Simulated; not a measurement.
Nudged elastic band run: FH7Si2

Input:

```yaml
crystal:
  periodic: [false, false, false]
  atoms:
    - { symbol: Si, position_ang: [0.533159, 0.025904, 0.030235] }
    - { symbol: Si, position_ang: [0.338244, 0.025814, 2.380856] }
    - { symbol: H, position_ang: [-1.077205, -0.147506, 2.782613] }
    - { symbol: H, position_ang: [1.110845, -1.081209, 2.978022] }
    - { symbol: H, position_ang: [0.81379, 1.300228, 2.954154] }
    - { symbol: H, position_ang: [1.956173, 0.156412, -0.3429] }
    - { symbol: H, position_ang: [-0.216007, 1.158285, -0.544566] }
    - { symbol: H, position_ang: [0.011085, -1.238098, -0.522591] }
    - { symbol: F, position_ang: [-3.463967, -0.061531, 1.00752] }
    - { symbol: H, position_ang: [-3.181716, -0.138299, 1.865055] }
basis:
  gaussian: { orbitals: def2-mTZVP }
hamiltonian:
  xc: hf
neb:
  order_check: false
  images: 7
  f_tol: 0.05
  max_iterations: 60
  final_atoms:
    - { symbol: Si, position_ang: [-0.55733857, 0.17557344, -1.57193675] }
    - { symbol: Si, position_ang: [-0.04360572, -0.19310924, 4.09362411] }
    - { symbol: H, position_ang: [-0.68009837, -0.85120205, 5.24826831] }
    - { symbol: H, position_ang: [1.23352654, -0.86281335, 3.78751838] }
    - { symbol: H, position_ang: [0.21001597, 1.22338158, 4.41085124] }
    - { symbol: H, position_ang: [0.21166642, 0.84180461, -0.51482011] }
    - { symbol: H, position_ang: [0.12480268, 0.30844709, -2.86423389] }
    - { symbol: H, position_ang: [-0.76630096, -1.23896502, -1.24311707] }
    - { symbol: F, position_ang: [-1.97415648, 0.87997404, -1.68007561] }
    - { symbol: H, position_ang: [-0.9341105, -0.28309109, 2.92231939] }
  initial_path:
    images:
      - { positions_ang: [[0.533159, 0.025904, 0.030235], [0.338244, 0.025814, 2.380856], [-1.077205, -0.147506, 2.782613], [1.110845, -1.081209, 2.978022], [0.81379, 1.300228, 2.954154], [1.956173, 0.156412, -0.3429], [-0.216007, 1.158285, -0.544566], [0.011085, -1.238098, -0.522591], [-3.463967, -0.061531, 1.00752], [-3.181716, -0.138299, 1.865055]] }
      - { positions_ang: [[0.4085728, 0.01935055, 0.02500073], [0.24455115, 0.01827341, 2.43021809], [-1.14971082, -0.21121207, 2.84403813], [1.07124186, -1.04782246, 3.00648486], [0.67649847, 1.30883358, 2.9847057], [1.82326598, 0.11494265, -0.36680289], [-0.31964975, 1.1679079, -0.53184607], [-0.15359503, -1.22506315, -0.51641967], [-3.04162356, -0.04322919, 0.89446496], [-2.73515011, -0.10198122, 1.81855415]] }
      - { positions_ang: [[0.28398659, 0.0127971, 0.01976646], [0.1508583, 0.01073282, 2.47958018], [-1.22221663, -0.27491815, 2.90546326], [1.03163873, -1.01443592, 3.03494773], [0.53920695, 1.31743916, 3.01525741], [1.69035897, 0.07347331, -0.39070577], [-0.42329249, 1.1775308, -0.51912613], [-0.31827507, -1.2120283, -0.51024834], [-2.61928012, -0.02492739, 0.78140992], [-2.28858422, -0.06566344, 1.7720533]] }
      - { positions_ang: [[0.15940039, 0.00624365, 0.01453219], [0.05716546, 0.00319223, 2.52894227], [-1.29472245, -0.33862422, 2.96688839], [0.99203559, -0.98104938, 3.06341059], [0.40191542, 1.32604474, 3.04580911], [1.55745195, 0.03200396, -0.41460866], [-0.52693524, 1.1871537, -0.5064062], [-0.4829551, -1.19899346, -0.50407701], [-2.19693667, -0.00662558, 0.66835488], [-1.84201834, -0.02934566, 1.72555245]] }
      - { positions_ang: [[0.03481419, -0.0003098, 0.00929792], [-0.03652739, -0.00434836, 2.57830436], [-1.36722827, -0.40233029, 3.02831352], [0.95243245, -0.94766284, 3.09187346], [0.26462389, 1.33465033, 3.07636081], [1.42454493, -0.00946539, -0.43851154], [-0.63057799, 1.1967766, -0.49368627], [-0.64763514, -1.18595861, -0.49790568], [-1.77459323, 0.01167623, 0.55529983], [-1.39545245, 0.00697212, 1.67905159]] }
      - { positions_ang: [[-0.113224, 0.04366101, -0.38601075], [-0.03829697, -0.05153858, 2.9571343], [-1.19544579, -0.51454823, 3.58330222], [1.02270598, -0.92645047, 3.26578469], [0.25097191, 1.30683314, 3.40998342], [1.1213253, 0.20335211, -0.45758868], [-0.44173282, 0.97469422, -1.08632317], [-0.6773016, -1.19921021, -0.68420853], [-1.82448404, 0.22875068, -0.00354403], [-1.28011696, -0.06554368, 1.98986854]] }
      - { positions_ang: [[-0.26126219, 0.08763182, -0.78131941], [-0.04006655, -0.0987288, 3.33596423], [-1.02366332, -0.62676617, 4.13829092], [1.0929795, -0.9052381, 3.43969592], [0.23731993, 1.27901595, 3.74360602], [0.81810567, 0.41616961, -0.47666582], [-0.25288765, 0.75261185, -1.67896008], [-0.70696805, -1.21246182, -0.87051138], [-1.87437486, 0.44582514, -0.56238789], [-1.16478148, -0.13805948, 2.30068549]] }
      - { positions_ang: [[-0.40930038, 0.13160263, -1.17662808], [-0.04183614, -0.14591902, 3.71479417], [-0.85188085, -0.73898411, 4.69327962], [1.16325302, -0.88402573, 3.61360715], [0.22366795, 1.25119877, 4.07722863], [0.51488605, 0.62898711, -0.49574297], [-0.06404249, 0.53052947, -2.27159699], [-0.73663451, -1.22571342, -1.05681423], [-1.92426567, 0.66289959, -1.12123175], [-1.04944599, -0.21057529, 2.61150244]] }
      - { positions_ang: [[-0.55733857, 0.17557344, -1.57193675], [-0.04360572, -0.19310924, 4.09362411], [-0.68009837, -0.85120205, 5.24826831], [1.23352654, -0.86281335, 3.78751838], [0.21001597, 1.22338158, 4.41085124], [0.21166642, 0.84180461, -0.51482011], [0.12480268, 0.30844709, -2.86423389], [-0.76630096, -1.23896502, -1.24311707], [-1.97415648, 0.87997404, -1.68007561], [-0.9341105, -0.28309109, 2.92231939]] }
```

Launched with:

```bash
$ dft run input.yaml --threads 1 --pin off --max-ram 2048MiB --backend cpu --events-out ev --progress --plain --runs-dir out
```

Output, in part (warnings, iteration lines, the closing report on the highest movable image, with atoms numbered from 0):

```
NEB end point (image 0): max|allowed force component| = 6.783e-3 eV/Å (the criterion of neb.relax_end_points is 1.000e-2)
NEB end point (image 8): max|allowed force component| = 2.750e-2 eV/Å (the criterion of neb.relax_end_points is 1.000e-2)
NEB iter   1: max|band force component| = 1.338e1 eV/Å  barrier→ = 5.6714 eV  barrier← = 7.2467 eV  Δτ_max = 0.2000 Å  (300 SCF iters)
NEB iter   2: max|band force component| = 6.100e0 eV/Å  barrier→ = 3.6202 eV  barrier← = 5.1956 eV  Δτ_max = 0.2000 Å  (219 SCF iters)
NEB iter   3: max|band force component| = 6.440e0 eV/Å  barrier→ = 3.4932 eV  barrier← = 5.0686 eV  Δτ_max = 0.0988 Å  (208 SCF iters)
NEB iter   4: max|band force component| = 1.774e0 eV/Å  barrier→ = 3.4006 eV  barrier← = 4.9760 eV  Δτ_max = 0.2000 Å  (215 SCF iters)
NEB iter   5: max|band force component| = 2.864e0 eV/Å  barrier→ = 2.9764 eV  barrier← = 4.5517 eV  Δτ_max = 0.1002 Å  (207 SCF iters)
NEB iter   6: max|band force component| = 3.305e0 eV/Å  barrier→ = 2.3153 eV  barrier← = 3.8906 eV  Δτ_max = 0.1987 Å  (202 SCF iters)
NEB iter   7: max|band force component| = 2.477e0 eV/Å  barrier→ = 1.9947 eV  barrier← = 3.5700 eV  Δτ_max = 0.2000 Å  (201 SCF iters)
NEB iter   8: max|band force component| = 2.588e0 eV/Å  barrier→ = 2.7069 eV  barrier← = 4.2823 eV  Δτ_max = 0.0990 Å  (207 SCF iters)
NEB iter   9: max|band force component| = 1.101e0 eV/Å  barrier→ = 2.8467 eV  barrier← = 4.4220 eV  Δτ_max = 0.1991 Å  (202 SCF iters)
NEB iter  10: max|band force component| = 1.585e0 eV/Å  barrier→ = 3.1111 eV  barrier← = 4.6865 eV  Δτ_max = 0.1042 Å  (193 SCF iters)
NEB iter  11: max|band force component| = 5.274e-1 eV/Å  barrier→ = 2.8493 eV  barrier← = 4.4247 eV  Δτ_max = 0.2000 Å  (200 SCF iters)
NEB iter  12: max|band force component| = 6.718e-1 eV/Å  barrier→ = 2.8198 eV  barrier← = 4.3951 eV  Δτ_max = 0.1005 Å  (196 SCF iters)
NEB iter  13: max|band force component| = 5.130e-1 eV/Å  barrier→ = 2.8206 eV  barrier← = 4.3960 eV  Δτ_max = 0.1004 Å  (195 SCF iters)
NEB iter  14: max|band force component| = 6.548e-1 eV/Å  barrier→ = 2.7975 eV  barrier← = 4.3728 eV  Δτ_max = 0.0501 Å  (197 SCF iters)
NEB iter  15: max|band force component| = 7.391e-1 eV/Å  barrier→ = 2.7670 eV  barrier← = 4.3423 eV  Δτ_max = 0.0251 Å  (200 SCF iters)
NEB iter  16: max|band force component| = 7.345e-1 eV/Å  barrier→ = 2.7335 eV  barrier← = 4.3088 eV  Δτ_max = 0.0250 Å  (177 SCF iters)
NEB iter  17: max|band force component| = 5.908e-1 eV/Å  barrier→ = 2.7122 eV  barrier← = 4.2875 eV  Δτ_max = 0.0250 Å  (171 SCF iters)
NEB iter  18: max|band force component| = 5.826e-1 eV/Å  barrier→ = 2.6873 eV  barrier← = 4.2627 eV  Δτ_max = 0.0500 Å  (178 SCF iters)
NEB iter  19: max|band force component| = 7.213e-1 eV/Å  barrier→ = 2.6367 eV  barrier← = 4.2121 eV  Δτ_max = 0.1017 Å  (180 SCF iters)
NEB iter  20: max|band force component| = 9.552e-1 eV/Å  barrier→ = 2.4543 eV  barrier← = 4.0296 eV  Δτ_max = 0.1017 Å  (188 SCF iters)
NEB iter  21: max|band force component| = 9.000e-1 eV/Å  barrier→ = 2.2627 eV  barrier← = 3.8381 eV  Δτ_max = 0.1012 Å  (184 SCF iters)
NEB iter  22: max|band force component| = 6.690e-1 eV/Å  barrier→ = 2.0588 eV  barrier← = 3.6342 eV  Δτ_max = 0.1004 Å  (196 SCF iters)
NEB iter  23: max|band force component| = 1.824e0 eV/Å  barrier→ = 1.7604 eV  barrier← = 3.3357 eV  CI = image 3  Δτ_max = 0.0985 Å  (192 SCF iters)
NEB iter  24: max|band force component| = 1.811e0 eV/Å  barrier→ = 1.6702 eV  barrier← = 3.2455 eV  CI = image 3  Δτ_max = 0.1944 Å  (185 SCF iters)
NEB iter  25: max|band force component| = 1.952e0 eV/Å  barrier→ = 1.5518 eV  barrier← = 3.1272 eV  CI = image 3  Δτ_max = 0.1949 Å  (195 SCF iters)
NEB iter  26: max|band force component| = 2.344e0 eV/Å  barrier→ = 1.6236 eV  barrier← = 3.1990 eV  CI = image 3  Δτ_max = 0.1959 Å  (195 SCF iters)
NEB iter  27: max|band force component| = 2.592e0 eV/Å  barrier→ = 1.9257 eV  barrier← = 3.5010 eV  CI = image 3  Δτ_max = 0.2000 Å  (199 SCF iters)
NEB iter  28: max|band force component| = 6.966e-1 eV/Å  barrier→ = 2.8351 eV  barrier← = 4.4105 eV  CI = image 3  Δτ_max = 0.1239 Å  (205 SCF iters)
NEB iter  29: max|band force component| = 5.697e-1 eV/Å  barrier→ = 2.8028 eV  barrier← = 4.3782 eV  CI = image 3  Δτ_max = 0.0620 Å  (194 SCF iters)
NEB iter  30: max|band force component| = 5.879e-1 eV/Å  barrier→ = 2.7887 eV  barrier← = 4.3640 eV  CI = image 3  Δτ_max = 0.0618 Å  (193 SCF iters)
NEB iter  31: max|band force component| = 5.492e-1 eV/Å  barrier→ = 2.7715 eV  barrier← = 4.3469 eV  CI = image 3  Δτ_max = 0.1235 Å  (183 SCF iters)
NEB iter  32: max|band force component| = 4.423e-1 eV/Å  barrier→ = 2.7426 eV  barrier← = 4.3179 eV  CI = image 3  Δτ_max = 0.1965 Å  (199 SCF iters)
NEB iter  33: max|band force component| = 2.328e-1 eV/Å  barrier→ = 2.7176 eV  barrier← = 4.2930 eV  CI = image 3  Δτ_max = 0.1987 Å  (197 SCF iters)
NEB iter  34: max|band force component| = 2.477e-1 eV/Å  barrier→ = 2.7099 eV  barrier← = 4.2852 eV  CI = image 3  Δτ_max = 0.0996 Å  (198 SCF iters)
NEB iter  35: max|band force component| = 2.159e-1 eV/Å  barrier→ = 2.7083 eV  barrier← = 4.2837 eV  CI = image 3  Δτ_max = 0.0993 Å  (185 SCF iters)
NEB iter  36: max|band force component| = 7.684e-2 eV/Å  barrier→ = 2.7077 eV  barrier← = 4.2831 eV  CI = image 3  Δτ_max = 0.1373 Å  (185 SCF iters)
NEB iter  37: max|band force component| = 6.290e-2 eV/Å  barrier→ = 2.7074 eV  barrier← = 4.2828 eV  CI = image 3  Δτ_max = 0.0407 Å  (170 SCF iters)
NEB iter  38: max|band force component| = 3.655e-2 eV/Å  barrier→ = 2.7072 eV  barrier← = 4.2826 eV  CI = image 3  Δτ_max = 0.0000 Å  (397 SCF iters)
Total energy: -18539.00819130 eV, -681.2959848393 hartree
Atom 0 at    -0.221601     0.050385    -0.035062 Å, force     0.019760     0.003080    -0.011533 eV/Å
Atom 1 at    -0.115827    -0.026467     2.667169 Å, force     0.000855    -0.004868     0.000656 eV/Å
Atom 2 at    -1.124131    -0.167617     3.738800 Å, force     0.001151     0.001512    -0.001081 eV/Å
Atom 3 at     0.832568    -1.150795     2.751869 Å, force    -0.004123     0.005155     0.000847 eV/Å
Atom 4 at     0.598172     1.249482     2.846611 Å, force    -0.000867    -0.001718    -0.001322 eV/Å
Atom 5 at     1.210144     0.185278     0.325738 Å, force     0.008926    -0.000106     0.004660 eV/Å
Atom 6 at    -0.540021     1.296021    -0.729185 Å, force     0.000408     0.005565    -0.004283 eV/Å
Atom 7 at    -0.298400    -1.210867    -0.768876 Å, force    -0.006092     0.000407    -0.001637 eV/Å
Atom 8 at    -2.089886    -0.127126     0.433872 Å, force    -0.028678    -0.008632    -0.009305 eV/Å
Atom 9 at    -1.426617    -0.098295     1.357463 Å, force     0.008660    -0.000395     0.022997 eV/Å
Dipole moment:     0.208033     0.017415     0.033084 e Å
```

The forces met the threshold. Neighbouring images differ by up to 3.6 eV, so the band resolves the path poorly. A vibrational analysis at the climbing image gives one clearly imaginary mode, 1779i cm⁻¹: a first-order saddle point. The orbitals stay closed-shell, which can raise the energy where a bond breaks towards radicals; this wasn't checked here.

Final band (atoms are numbered from 1 in the order of the input):

```json
{"image": "0", "path coordinate (Å)": "0.00", "energy (kJ/mol)": "0.0", "Si1–Si2 (Å)": "2.36", "F9–H10 (Å)": "0.91", "Si1–F9 (Å)": "4.12"}
{"image": "1", "path coordinate (Å)": "1.05", "energy (kJ/mol)": "4.6", "Si1–Si2 (Å)": "2.36", "F9–H10 (Å)": "0.91", "Si1–F9 (Å)": "3.24"}
{"image": "2", "path coordinate (Å)": "2.10", "energy (kJ/mol)": "65.8", "Si1–Si2 (Å)": "2.42", "F9–H10 (Å)": "0.91", "Si1–F9 (Å)": "2.63"}
{"image": "3", "path coordinate (Å)": "3.15", "energy (kJ/mol)": "261.2", "Si1–Si2 (Å)": "2.71", "F9–H10 (Å)": "1.14", "Si1–F9 (Å)": "1.93"}
{"image": "4", "path coordinate (Å)": "4.46", "energy (kJ/mol)": "-81.9", "Si1–Si2 (Å)": "3.44", "F9–H10 (Å)": "1.95", "Si1–F9 (Å)": "1.60"}
{"image": "5", "path coordinate (Å)": "5.78", "energy (kJ/mol)": "-146.1", "Si1–Si2 (Å)": "4.18", "F9–H10 (Å)": "2.71", "Si1–F9 (Å)": "1.58"}
{"image": "6", "path coordinate (Å)": "7.09", "energy (kJ/mol)": "-151.1", "Si1–Si2 (Å)": "4.61", "F9–H10 (Å)": "3.44", "Si1–F9 (Å)": "1.58"}
{"image": "7", "path coordinate (Å)": "8.41", "energy (kJ/mol)": "-152.0", "Si1–Si2 (Å)": "5.16", "F9–H10 (Å)": "3.88", "Si1–F9 (Å)": "1.59"}
{"image": "8", "path coordinate (Å)": "9.72", "energy (kJ/mol)": "-152.0", "Si1–Si2 (Å)": "5.70", "F9–H10 (Å)": "4.86", "Si1–F9 (Å)": "1.59"}
```

Time of the run: 3.1 min on 1 thread of Intel(R) Xeon(R) 6975P-C (Granite Rapids), on a shared host, peak memory 0.18 GiB.
